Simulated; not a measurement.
Spectroscopic constants of CH, multiplicity 2 (the spin of the measured ground state). The T1 diagnostic near the minimum is 0.109, so single-reference values are doubtful.

D_e counts from the fitted minimum to each atom's lowest state at the same level, without counterpoise.

Correlated levels freeze the cores.

Codes used: unnamed code (Gaussian basis) for Hartree–Fock, density functionals and correlated methods. Values without a source in brackets are computed.

| level | bond energy D_e (kcal/mol) |
|---|---|
| SVWN5/def2-TZVPP | (withheld) |
| B97M-V/def2-TZVPP | 83.38 |
| B3LYP/def2-TZVPP | 85.28 |
| PBE0/def2-TZVPP | 83.02 |
| CAM-B3LYP/def2-TZVPP | 84.42 |
| B2PLYP/def2-TZVPP | 82.67 |
| CCSD/def2-QZVPP | 81.91 |
| CCSD(T)/aug-cc-pVTZ | 82.09 |
| CCSD(T)/aug-cc-pVQZ | 83.11 |

Task: What belongs in the gaps?

Result: 
- SVWN5/def2-TZVPP, bond energy D_e (kcal/mol): 92.25

Doubts at one or more of the structures used: a spin-contaminated determinant (PBE0/def2-TZVPP, B2PLYP/def2-TZVPP, CCSD/def2-QZVPP, CCSD(T)/aug-cc-pVTZ, CCSD(T)/aug-cc-pVQZ); T1 above 0.05 (CCSD/def2-QZVPP, CCSD(T)/aug-cc-pVTZ, CCSD(T)/aug-cc-pVQZ).

The program is a quantum-chemistry and plane-wave code.
